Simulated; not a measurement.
Input for the program: R-CCSD(T)/6-31G on BF, a point of a bond scan (R = 1.265 Å).

Input:
```yaml
crystal:
  periodic: [false, false, false]
  atoms:
    - {symbol: B, position_ang: [-0.00000000, -0.00000000, -0.81318356]}
    - {symbol: F, position_ang: [0.00000000, 0.00000000, 0.45176864]}
basis:
  gaussian:
    orbitals: 6-31G
    pivot_positions_ang: [[-0.00000000, -0.00000000, -0.81318356], [0.00000000, 0.00000000, 0.45176864]]
magnetization: {spin_polarized: false}
correlation: {method: ccsd_t, electrons: outside_noble_gas}
scf: {lower_state_search: off}
output: {orbitals: {seedname: ./end}}
```

The head of its log:

```
WARN dft: RAYON_NUM_THREADS=1 ignored (pool sized by the plan → 1); use --threads N
Functional definition: HF
these checks for a lower state are left out or cut short: stability, starts, cluster_reference, orbital_swaps, neighbouring_geometries, increment
integrals: 0.00 GiB planned
222 factors; integrals over basis functions are off by at most 7.8e-5 eV
mean field: 0.04 GiB planned
mean field evaluation 1: about -3374.9915 eV, gradient 1.9e1 eV
mean field evaluation 2: about -3374.9921 eV, gradient 1.9e1 eV
mean field evaluation 4: about -3375.7624 eV, gradient 9.4e-1 eV
mean field evaluation 8: about -3375.7670 eV, gradient 5.7e-7 eV
mean field -3375.76698010 eV, -124.0571483418 hartree, gradient 2.3e-6 eV, S^2 0.000000; 0 other end points of the search recorded, 0 dependent functions left out
2 core orbitals not correlated
reference -3375.76698010 eV, -124.0571483418 hartree; 5, 5 occupied and 11, 11 virtual orbitals, 222 factors
```

Problem. What total energy does the run end on?

Solution. -124.2397 hartree (reference determinant -124.0571, T1 diagnostic 0.018).
